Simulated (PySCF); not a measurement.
Bond stretch in SMILES C[SiH3] (CH6Si), singlet. The Si2–H8 bond (Si2 also carries C, H, H; H8 carries nothing else) is stretched with both fragments frozen at the PBE0/def2-TZVP optimised geometry.

Levels of theory: UKS-B3LYP = unrestricted B3LYP/cc-pVDZ in PySCF; UKS-wB97X-V = unrestricted wB97X-V/cc-pVDZ run with PySCF 2.14.0; RKS-wB97X-V = restricted wB97X-V/cc-pVDZ in PySCF.

Magnitude of the dipole moment (D; its direction can reverse along the curve, and a method can change to another solution) and Mulliken charge of the fragment that holds Si2:

```tsv
R / Å	μ UKS-B3LYP	q UKS-B3LYP	μ UKS-wB97X-V	q UKS-wB97X-V	μ RKS-wB97X-V	q RKS-wB97X-V
1.11	0.75	0.24	0.74	0.24	0.74	0.24
1.19	0.75	0.17	0.73	0.18	0.73	0.18
1.26	0.75	0.13	0.73	0.13	0.73	0.13
1.34	0.76	0.10	0.74	0.10	0.74	0.10
1.40	0.78	0.09	0.76	0.09	0.76	0.09
1.44	0.80	0.08	0.78	0.08	0.78	0.08
1.49	0.83	0.08	0.81	0.08	0.81	0.08
1.55	0.87	0.08	0.85	0.08	0.85	0.08
1.59	0.91	0.08	0.89	0.08	0.89	0.08
1.63	0.95	0.08	0.93	0.08	0.93	0.08
1.73	1.07	0.09	1.06	0.09	1.06	0.09
1.83	1.21	0.10	1.20	0.10	1.20	0.10
2.01	1.50	0.12	1.51	0.12	1.51	0.12
2.23	1.88	0.14	1.92	0.14	1.92	0.14
2.49	2.33	0.16	2.44	0.16	2.44	0.16
2.70	2.34	0.15	2.12	0.12	2.85	0.18
2.97	2.05	0.11	1.58	0.07	3.34	0.20
3.31	1.61	0.07	1.12	0.03	3.91	0.21
3.61	1.27	0.04	0.95	0.01	4.34	0.22
4.04	0.99	0.01	0.88	0.00	4.88	0.23
4.42	0.92	0.00	0.87	0.00	5.27	0.23
5.20	0.89	0.00	0.86	0.00	5.97	0.23
```

The unrestricted determinant behind UKS-B3LYP, UKS-wB97X-V is spin-contaminated at 2.70 to 5.20 Å (<S²> up to 1.0, against 0.00 for a pure singlet). At the longest distance RKS-wB97X-V leaves fractional charges on the fragments, a sign of delocalisation error or of the restricted form. The restricted form behind RKS-wB97X-V keeps the bonding electrons paired and can't separate into open-shell fragments.
